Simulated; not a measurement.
# BH3 (quintet): inputs that go wrong

1 input is run for BH3 (quintet) as typed; the log has to tell whether the result can be used and what must change.

Computed with an electronic-structure code, Gaussian basis. Level: the settings change from run to run.

38 further runs of the same task are left out: 8 for a known fault of the program, 12 that didn't finish, 18 set aside as unsound or not needed.

**1. The system**

The geometry is a PBE0/def2-TZVP stationary point (not a proven minimum) of the parent state, kept for this charge and spin.

4 atoms, charge 0, spin multiplicity 5.

Atoms are counted from 1 here; the program's logs count them from 0.

Bond lengths: B1–H2 1.281 Å, B1–H3 1.186 Å, B1–H4 1.281 Å. Angles: H2–B1–H3 117.7°, H2–B1–H4 49.8°, H3–B1–H4 117.7°.

**2. Attempt 1**

File in.yaml:

```yaml
crystal:
  periodic: [false, false, false]
  atoms:
    - {symbol: B, position_ang: [-0.114887, 0.000009, 0.089052]}
    - {symbol: H, position_ang: [0.311423, 0.539087, -0.991887]}
    - {symbol: H, position_ang: [0.609492, -0.000048, 1.028622]}
    - {symbol: H, position_ang: [0.311340, -0.539134, -0.991888]}
basis:
  gaussian: {orbitals: cc-pVTZ}
correlation: {method: sc_nevpt2, electrons: outside_noble_gas, active_space: {window: {electrons: 6, orbitals: 6}}}
magnetization: {spin_polarized: true, initial_magnetization: 4}
```

Launch:

```sh
> dft run in.yaml --threads 1 --pin off --events-out ev --progress --plain --max-ram 2393MiB
```

Log:

```text
Error: invalid value for `correlation.active_space`: it starts from restricted Hartree–Fock orbitals; set hamiltonian.xc: hf without magnetization.spin_polarized
```

It took 0.03 s on 1 thread of Arm Neoverse V2, shared host.

Diagnosis: The run was refused. An active space is asked on unrestricted orbitals. Cure: drop spin_polarized: true.

**3. How the runs ended**

| attempt | level | ended | cause | time |
| --- | --- | --- | --- | --- |
| 1 | NEVPT2(6,6)/cc-pVTZ | refused | an active space is asked on unrestricted orbitals | 0.03 s |

1 refused.
